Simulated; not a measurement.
The input, for the program:

```yaml
crystal:
  periodic: [false, false, false]
  atoms:
    - {symbol: P, position_ang: [-0.000006, -0.410564, 1.546288]}
    - {symbol: Si, position_ang: [0.000029, -0.286152, -0.549294]}
    - {symbol: P, position_ang: [-0.000008, -0.321661, -2.561269]}
    - {symbol: H, position_ang: [-0.000015, 1.018377, 1.564274]}
basis:
  gaussian: {orbitals: cc-pVDZ}
magnetization: {spin_polarized: false, initial_magnetization: 3}
correlation: {method: sc_nevpt2, electrons: outside_noble_gas, active_space: {window: {electrons: 2, orbitals: 1}}}
```

```sh
$ dft run in.yaml --threads 1 --pin off --events-out ev --progress --plain --max-ram 2393MiB
```

Task: One thing in this input was set wrong on purpose, beside settings that are merely unusual. What is the gravest fault, and what does the program do?

Result: Impossible active window. How the run ends: stopped by an error.
```
614 factors; integrals over basis functions are off by at most 1.3e-3 eV
mean field evaluation 1: about -26416.6410 eV, gradient 9.9e0 eV
mean field evaluation 2: about -26416.6760 eV, gradient 9.9e0 eV
mean field evaluation 4: about -26417.5968 eV, gradient 3.1e0 eV
mean field evaluation 8: about -26417.7116 eV, gradient 8.0e-1 eV
mean field evaluation 16: about -26417.8501 eV, gradient 4.6e-1 eV
mean field evaluation 32: about -26417.8557 eV, gradient 3.2e-1 eV
mean field evaluation 64: about -26417.3367 eV, gradient 1.1e0 eV
mean field evaluation 96: about -26417.2502 eV, gradient 9.4e-1 eV
mean field evaluation 128: about -26417.6634 eV, gradient 2.1e-1 eV
mean field evaluation 160: about -26417.6142 eV, gradient 2.6e-1 eV
mean field -26417.85811729 eV, -970.8383791431 hartree, gradient 9.7e-6 eV, S^2 3.750000; 13 other end points of the search recorded, 0 dependent functions left out
reference -26417.85811729 eV, -970.8383791431 hartree; 24, 21 occupied and 35, 38 virtual orbitals, 614 factors
Error: 2 electrons in 1 orbitals form no window around the highest filled level of the reference
```

A run of the calculation behind this (4 atoms in its input) lasted 15 s of wall time on one thread of Intel Xeon at 2.5 GHz. The host was shared with other jobs. The program was a development build.
